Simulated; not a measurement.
The input, for the program:

```yaml
crystal:
  periodic: [false, false, false]
  atoms:
    - {symbol: O, position_ang: [-0.101302, 0.071000, 1.540263]}
    - {symbol: Ga, position_ang: [0.013370, 0.008775, -0.385321]}
    - {symbol: H, position_ang: [0.786965, -0.148596, 1.857862]}
    - {symbol: H, position_ang: [-0.103809, -1.585405, 0.347088]}
basis:
  gaussian: {orbitals: STO-3G}
magnetization: {spin_polarized: false, initial_magnetization: 5}
correlation: {active_space: {window: {electrons: 11, orbitals: 10}, states: [{multiplicity: 6, weights: [1, 1, 1, 1, 1]}, {multiplicity: 8, weights: [1, 1, 1]}], fixed_orbitals: true}}
```

```sh
$ dft run in.yaml --threads 1 --pin off --events-out ev --progress --plain --max-ram 2393MiB
```

Log:

```
338 factors; integrals over basis functions are off by at most 4.4e-8 eV
mean field evaluation 1: about -53719.3362 eV, gradient 6.4e1 eV
mean field evaluation 2: about -53719.4460 eV, gradient 6.4e1 eV
mean field evaluation 4: about -53750.9572 eV, gradient 2.0e1 eV
mean field evaluation 8: about -53759.1186 eV, gradient 1.4e1 eV
mean field evaluation 16: about -53763.2585 eV, gradient 4.2e-1 eV
mean field evaluation 32: about -53763.3122 eV, gradient 1.1e-2 eV
mean field evaluation 64: about -53763.2186 eV, gradient 5.7e-1 eV
mean field evaluation 96: about -53763.3124 eV, gradient 5.9e-3 eV
mean field evaluation 128: about -53757.5053 eV, gradient 1.1e1 eV
mean field evaluation 160: about -53763.3082 eV, gradient 4.1e-2 eV
mean field evaluation 192: about -53763.2341 eV, gradient 5.3e-2 eV
mean field evaluation 224: about -53763.2656 eV, gradient 2.1e-1 eV
mean field -53763.31240109 eV, -1975.7652886580 hartree, gradient 1.5e-6 eV, S^2 8.750000; 15 other end points of the search recorded, 0 dependent functions left out
reference -53763.31240109 eV, -1975.7652886580 hartree; 23, 18 occupied and 2, 7 virtual orbitals, 338 factors
state -53764.71995780 eV, -1975.8170154130 hartree
state -53763.32217208 eV, -1975.7656477352 hartree
state -53760.75100549 eV, -1975.6711591058 hartree
state -53760.28224300 eV, -1975.6539324022 hartree
state -53758.66797508 eV, -1975.5946091502 hartree
state -53755.26068433 eV, -1975.4693935249 hartree
state -53753.51012768 eV, -1975.4050617545 hartree
state -53751.96892649 eV, -1975.3484236553 hartree
Total energy: -53758.56038649 eV, -1975.5906553426 hartree
```

Ran on 1 thread of Intel Xeon Platinum 8375C, shared host: 3.5 s wall, 0.11 GiB peak host memory.
